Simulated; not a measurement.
Input for the program: R-PBE/def2-TZVPPD on CHN (SMILES C#N) with ghost functions, monomers drawn apart or pushed together. Files ending in .json are basis or fitting sets from the Basis Set Exchange.

Input:
```yaml
crystal:
  periodic: [false, false, false]
  atoms:
    - {symbol: C, position_ang: [-1.24173655, 1.04102897, 0.17973314]}
    - {symbol: N, position_ang: [-1.98824096, 1.38178261, -0.62158182]}
    - {symbol: H, position_ang: [-0.54110061, 0.72179297, 0.93158787]}
basis:
  gaussian:
    orbitals: def2-TZVPPD.json
    ghost_atoms:
      - {symbol: O, position_ang: [1.13266823, -0.21592924, 3.01453254]}
      - {symbol: Si, position_ang: [0.69363457, -1.14077792, 4.32839298]}
      - {symbol: H, position_ang: [2.05202999, 0.05111491, 2.93161077]}
      - {symbol: H, position_ang: [1.43737634, -2.42124932, 4.34312510]}
      - {symbol: H, position_ang: [-0.75121542, -1.37905682, 4.15676232]}
      - {symbol: H, position_ang: [0.95772389, -0.41772957, 5.59346623]}
hamiltonian:
  xc: {name: PBE}
scf: {lower_state_search: off}
```

Output:

```
Functional definition: PBE
[...]
these checks for a lower state are left out or cut short: stability, starts, cluster_reference, orbital_swaps, neighbouring_geometries, increment
integrals: 0.14 GiB planned
1104 factors; their error is unknown
mean field: 1.03 GiB planned
mean field evaluation 1: about -2535.4419 eV, gradient 4.7e1 eV
mean field evaluation 2: about -2519.2711 eV, gradient 9.1e1 eV
mean field evaluation 4: about -2540.0861 eV, gradient 4.0e0 eV
mean field evaluation 8: about -2540.1193 eV, gradient 4.7e-2 eV
mean field -2540.11930145 eV, -93.3476625735 hartree, gradient 4.2e-6 eV, S^2 0.000000; 0 other end points of the search recorded, 0 dependent functions left out
reference -2540.11933151 eV, -93.3476636784 hartree; 7, 7 occupied and 240, 240 virtual orbitals, 1104 factors
Total energy: -2540.11933151 eV, -93.3476636784 hartree
Checks for a lower state left out: stability, starts, cluster_reference, orbital_swaps, neighbouring_geometries, increment
```

The calculation finished and met its thresholds.

Cost: roughly 2.5 core-seconds.
